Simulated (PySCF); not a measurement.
An unknown is described by computed data only.

Formula: C6H12.

- Couplings: largest of the computed one-bond spin–spin couplings (means over like bonds): 13C–1H +168.6 (×2), 13C–1H +166.2 (×2), 13C–1H +161.5, 13C–1H +131.7 (×6), 13C–1H +129.0, 13C–13C +44.9, 13C–13C +36.7 (×2), 13C–13C +15.5 (×2) Hz [B3LYP/pcJ-1, spin–dipole term left out]
- 13C NMR: chemical shifts (computed TMS as zero) by class: 37.5 (1 C), 23.9 (2 C), 20.1 (1 C), 6.3 (2 C) ppm [GIAO B97-2/pcSseg-1]
- UV, strongest line: among the 10 lowest singlet transitions: S5 at 7.93 eV (156 nm, f = 0.030) [TDDFT B3LYP/def2-SVPD]
- Rotational structure: rotational constants A, B, C: 5.712, 2.604, 1.985 GHz [PBE0-D3(BJ)/def2-SVP]
- UV, first state: lowest singlet excitation: 7.47 eV (166 nm, f = 0.000) [TDDFT B3LYP/def2-SVPD]
- Polarisability: 72.6 au [B3LYP/def2-SVPD]
- Valence photoelectron: vertical ionisation energy: 9.93 eV [ΔSCF B3LYP/def2-SVPD]
- 1H NMR: chemical shifts (computed TMS as zero) by class: 1.05 (6 H), 0.43 (2 H), 0.20 (1 H), 0.16 (1 H), 0.02 (2 H) ppm [GIAO B97-2/pcSseg-1]
- Triplet: lowest triplet excitation (Tamm–Dancoff): 7.37 eV [TDA B3LYP/def2-SVPD]

Electronic properties: PySCF, gas phase, density fitting. Levels stand in brackets. The structure is a single PBE0-D3(BJ)/def2-SVP conformer in the gas phase; no vibrational or solvent corrections. NMR values are class means; diastereotopic atoms form classes of their own.

Question: What is the compound? Reason from the data.

Answer: Numbering: `[CH3:1][CH:2]([CH3:3])[CH:4]1[CH2:5][CH2:6]1`. Its formula, C6H12, gives 1 degree of unsaturation: 1 ring and 0 π bonds in the structure found. 6 carbons fall into 4 classes; from least to most shielded: sp3 CH carbon [C2] (37.5 ppm), methyl carbon [C1/C3] (23.9 ppm, 2 C), three-membered-ring carbon [C4] (20.1 ppm), three-membered-ring carbon [C5/C6] (6.3 ppm, 2 C). Hydrogen classes from least to most shielded: 6 H on 2 methyl carbons, C1/C3 (1.05 ppm), 2 H on 2 three-membered-ring carbons, C5/C6 (0.43 ppm), 1 H on an sp3 CH carbon, C2 (0.20 ppm), 1 H on a three-membered-ring carbon, C4 (0.16 ppm), 2 H on 2 three-membered-ring carbons, C5/C6 (0.02 ppm). The couplings run between: +168.6 Hz, three-membered-ring carbon [C5] and its hydrogen (with 1 like pair); +166.2 Hz, three-membered-ring carbon [C5] and its hydrogen (with 1 like pair); +161.5 Hz, three-membered-ring carbon [C4] and its hydrogen; +131.7 Hz, methyl carbon [C1] and its hydrogen (with 5 like pairs); +129.0 Hz, sp3 CH carbon [C2] and its hydrogen; +44.9 Hz, sp3 CH carbon [C2] and three-membered-ring carbon [C4]; +36.7 Hz, methyl carbon [C1] and sp3 CH carbon [C2] (with 1 like pair); +15.5 Hz, three-membered-ring carbon [C4] and three-membered-ring carbon [C5] (with 1 like pair). The first electron is taken from the HOMO, whose largest Löwdin shares are 0.31 on a three-membered-ring carbon, 0.19 on each of 2 atoms of one kind (three-membered-ring carbon) and 0.07 on the sp3 CH carbon. The optimised geometry has point group Cs and is an asymmetric top. Structure: `CC(C)C1CC1`. Computed isomers that give other values at the same levels: `CC/C=C/CC` (rotational constant A: 9.335 GHz; this holds for the one conformer computed); `CC1(C)CCC1` (rotational constant A: 4.997 GHz; this holds for the one conformer computed); `CCCC1CC1` (rotational constant A: 10.457 GHz; this holds for the one conformer computed). The assignments are read from this structure; whether some other isomer fits the data as well wasn't checked.

Shape of the structure used: `[CH3:1][CH:2]([CH3:3])[CH:4]1[CH2:5][CH2:6]1`: C1–C2–C4–C5 -82°.

Wall times with 18 atoms in the input: B97-2/pcSseg-1 NMR shielding, 15 s; PBE0-D3(BJ)/def2-SVP geometry optimisation (4 runs), 26 s to 1.7 min each; B3LYP/pcJ-1 indirect spin-spin coupling, 60 s; TDDFT B3LYP/def2-SVPD, 3.1 min. They ran on one thread (processor not recorded). The times give a sense of scale, and aren't a controlled comparison.
